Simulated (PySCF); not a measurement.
Gas-phase reaction: 5 H₂CSiH₂ → Si₂C + C₄H₈ (1-butene) + 3 SiH₄

Computed with PySCF (xtb for GFN2) and rigid-rotor harmonic-oscillator thermochemistry at 1 bar. S°(298 K) at PBE0/def2-TZVP differs from the NASA 1993 table for Si₂C (+23 J/mol/K), C₄H₈ (1-butene) (-15 J/mol/K); whether the harmonic model or the table's entry is off was not settled. † marks an energy on the PBE0/def2-TZVP geometry and frequencies; other levels use their own. 6-31G* has spherical d functions here. All species are closed-shell singlets. H₂CSiH₂: computed as isolated molecules; such fragments, hydroxides, amides, oligomers or adducts are transient or little studied in the gas. The harmonic model lacks anharmonicity and excited electronic states, which grow with temperature; levels with a mode under 35 cm⁻¹ are left out. Internal rotation in C₄H₈ (1-butene) is treated as a harmonic vibration of one conformer, which makes the entropy rough. Warning, point group unlike the PBE0 one: Si₂C (GFN2-xTB, HF/6-31G*).

ΔH° and ΔS° at 298 K: GFN2-xTB -316 kJ, -76 J/K; HF/6-31G* -452 kJ, -57 J/K; PBE0/def2-QZVP† -305 kJ, -53 J/K; PBE0/def2-SVP† -334 kJ, -53 J/K; PBE0/def2-TZVP -310 kJ, -53 J/K; ωB97M-V/def2-TZVP† -330 kJ, -53 J/K.

**Question.** With the heat capacities included, give log10 K (1 bar) at 500, 600, 1000, 1600, 2000 K from GFN2-xTB, HF/6-31G*, PBE0/def2-QZVP†, PBE0/def2-SVP†, PBE0/def2-TZVP, ωB97M-V/def2-TZVP†.

**Answer.** 
```csv
T (K),GFN2-xTB,HF/6-31G*,PBE0/def2-QZVP†,PBE0/def2-SVP†,PBE0/def2-TZVP,ωB97M-V/def2-TZVP†
500,28.8,44.1,28.9,32.0,29.4,31.5
600,23.1,36.1,23.5,26.0,23.9,25.7
1000,11.7,20.0,12.4,13.9,12.7,13.7
1600,5.2,10.9,6.1,7.0,6.3,6.9
2000,3.0,7.9,4.0,4.7,4.1,4.6
```
